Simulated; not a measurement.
**Ligand exchange: HCl + C4H11N → NH3 + C4H9Cl**

Species: HCl, singlet; C4H11N (isobutylamine) `CC(C)CN`, singlet; NH3 (ammonia) `N`, singlet; C4H9Cl (1-chloro-2-methylpropane) `CC(C)CCl`, singlet. The partners trade Cl for NH2: H–Cl and C–NH2 bonds give way to H–NH2 and C–Cl.

Shapes, held fixed at every level: PBE0-D4/def2-TZVP. Flexible molecules stand in one conformer, not always the lowest. Programs: an electronic-structure code. The zero-point and thermal change to 298 K, harmonic and unscaled (PBE0-D4/def2-TZVP), is +4.2 kJ/mol.

Question: Estimate the reaction enthalpy at 298 K.

Answer: From tabulated heats of formation (Active Thermochemical Tables, CRC Handbook of Chemistry and Physics), ΔH(298 K) = -14.0 kJ/mol. Nearest: HF/def2-TZVPP (+0.4); farthest: HF/def2-SVP (+14.6). 7 of 8 levels lie within 10 kJ/mol. The heats of C4H9Cl come from older tables and can be uncertain by 10 kJ/mol or more. The wrong sign comes from HF/def2-SVP. The CBS estimate extrapolates MP2 from def2-TZVPP and def2-QZVPP and adds CCSD(T) − MP2 in the triple-zeta set, cores frozen.

```tsv
level	kind	ΔH (kJ/mol)	computed − measured
HF/def2-SVP	Hartree–Fock	+0.6	+14.6
HF/def2-TZVPP	Hartree–Fock	-13.6	+0.4
PBE-D4/def2-TZVPP	GGA	-16.2	-2.3
r2SCAN-D4/def2-TZVPP	meta-GGA	-16.8	-2.8
PBE0-D4/def2-TZVPP	global hybrid	-14.8	-0.8
B2PLYP/def2-TZVPP	double hybrid	-16.5	-2.5
MP2/def2-TZVPP	perturbation theory	-17.1	-3.2
CCSD(T)/CBS estimate	coupled cluster or CI	-17.1	-3.1
```

Time and hardware: 28 of the runs behind this (inputs of 2 to 16 atoms) took 0.1 s to 16 min of wall time each (median 3.5 s), on 2 to 4 threads of AMD EPYC 7R13 or Intel Xeon at 2.7 GHz (where recorded). Some hosts were shared with other jobs. The program was a development build.
